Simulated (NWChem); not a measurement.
Setting up C2HF3 (trifluoroethylene) in NWChem

The species is C2HF3 (6 atoms), meant as a singlet with charge 0. As SMILES, `FC=C(F)F`. The coordinates come from a PBE0-D4/def2-TZVP relaxation.

```xyz
6

F    -0.8860   -0.7756    1.3119
C    -0.3533    0.1816    0.5536
C     0.3427   -0.1213   -0.5266
F     0.5778   -1.3341   -0.9553
F     0.8855    0.7870   -1.3031
H    -0.5246    1.1984    0.8734
```

Settings wanted:

* task: energy
* method: CCSD
* basis set: def2-SVPD
* integral approximation: none
* reference: RHF
* relativity: none
* frozen core orbitals: 5
* SCF convergence threshold: 1e-08
* iteration cap: 80
* symmetry: none
* coupled cluster iteration cap: 60
* module: ccsd

Q: Write the NWChem 7.3.0 input and the command.

A: This one ran through:

c2hf3.nw:
```
start c2hf3
memory total 2200 mb

geometry units angstroms noautosym nocenter noautoz
   F     -0.886000    -0.775600     1.311900
   C     -0.353300     0.181600     0.553600
   C      0.342700    -0.121300    -0.526600
   F      0.577800    -1.334100    -0.955300
   F      0.885500     0.787000    -1.303100
   H     -0.524600     1.198400     0.873400
end

basis spherical bse
   * library def2-SVPD
end

scf
   thresh 1e-08
   maxiter 80
   print medium
end

ccsd
   freeze core 5
   maxiter 60
end

task ccsd energy
```

```bash
$ nwchem c2hf3.nw > c2hf3.out
```

Calculated total energy: -375.15728 Eh.

Timing: the NWChem run behind this (6 atoms in its input) needed 3.9 min (wall time) on one thread of Intel Xeon Platinum 8559C (Emerald Rapids). The host was shared, so the time is rough.
